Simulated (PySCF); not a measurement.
Species: C₅H₇N.
SMILES with atom numbers: `[CH3:1][n:2]1[cH:3][cH:4][cH:5][cH:6]1` (hydrogens: H7, H8, H9 on C1; H10 on C3; H11 on C4; H12 on C5; H13 on C6)

The same species was optimised twice, with GFN2-xTB and with PBE0-D3(BJ)/def2-SVP (PySCF), and the same property calculations (PySCF, gas phase) were run on both structures.

```tsv
coordinate	GFN2-xTB	PBE0-D3(BJ)/def2-SVP	change
C4–C5 (Å)	1.407	1.421	+0.014
C3–C4 (Å)	1.368	1.379	+0.011
C5–C6 (Å)	1.368	1.379	+0.011
N2–C6 (Å)	1.358	1.368	+0.010
N2–C3 (Å)	1.358	1.369	+0.011
C1–N2 (Å)	1.434	1.439	+0.005
C3–N2–C6 (°)	108.7	109.1	+0.4
C1–N2–C3 (°)	125.6	125.3	-0.3
N2–C3–C4 (°)	108.7	108.4	-0.3
N2–C6–C5 (°)	108.7	108.4	-0.3
C1–N2–C6 (°)	125.6	125.4	-0.2
C3–C4–C5 (°)	107.0	107.1	+0.1
C4–C5–C6 (°)	107.0	107.0	0.0
```

Rotational constants: A = 8909, B = 3613, C = 2613 MHz (GFN2-xTB) against A = 8726, B = 3578, C = 2580 MHz (PBE0-D3(BJ)/def2-SVP).

On the GFN2-xTB structure: HOMO (eV) -6.02 [PBE0/pcSseg-1]; LUMO (eV) 1.06 [PBE0/pcSseg-1]; dipole (D) 2.29 [PBE0/pcSseg-1]; GIAO shielding of C1 (ppm) 150.1 [PBE0/pcSseg-1]; GIAO shielding of N2 (ppm) 94.7 [PBE0/pcSseg-1]; GIAO shielding of C3/C6 (mean) (ppm) 63.2 [PBE0/pcSseg-1]; GIAO shielding of C4/C5 (mean) (ppm) 72.5 [PBE0/pcSseg-1].

Task: What do these properties become on the PBE0-D3(BJ)/def2-SVP structure?

Result: 
```csv
property,level,on GFN2-xTB,on PBE0-D3(BJ)/def2-SVP,change
HOMO (eV),PBE0/pcSseg-1,-6.02,-6.02,0.00
LUMO (eV),PBE0/pcSseg-1,1.06,0.97,-0.09
dipole (D),PBE0/pcSseg-1,2.29,2.28,-0.01
"energy, GFN2-xTB geometry as zero (kcal/mol)",PBE0/pcSseg-1,0.0,-0.3,-0.3
GIAO shielding of C1 (ppm),PBE0/pcSseg-1,150.1,148.3,-1.8
GIAO shielding of N2 (ppm),PBE0/pcSseg-1,94.7,90.5,-4.2
GIAO shielding of C3/C6 (mean) (ppm),PBE0/pcSseg-1,63.2,60.0,-3.2
GIAO shielding of C4/C5 (mean) (ppm),PBE0/pcSseg-1,72.5,69.9,-2.6
```

The heavy atoms differ by 0.014 Å rms after alignment. Among bonds between heavy atoms C4–C5 changes most (+0.014 Å). Changes are differences of the printed values. Neither structure is proved a minimum here.

Wall times with 13 atoms in the input: PBE0/pcSseg-1 NMR shielding (2 runs), 8.5 to 12 s each; PBE0-D3(BJ)/def2-SVP geometry optimisation, 35 s. They ran on one thread of Arm Neoverse V2 (where recorded). This isn't a like-for-like benchmark. Some hosts were shared with other jobs.
